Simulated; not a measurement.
**Volume per atom (Å³)**

A. GeO2 (quartz type, P3₂21)
B. GeO2 (rutile, P4₂/mnm)

Computed with an electronic-structure code (plane waves, PAW), its PAW set soft_1. Each column's cells are at rest at that level. No structure search was made; lower ones may exist.

```json
[
 {"system": "A", "PBE": "14.39", "r2SCAN (own geometry)": "…"},
 {"system": "B", "PBE": "9.75", "r2SCAN (own geometry)": "9.31"}
]
```

**Question.** What belongs in the gaps?

**Answer.** 
- A, r2SCAN (own geometry): 13.58

The program is an electronic-structure code.
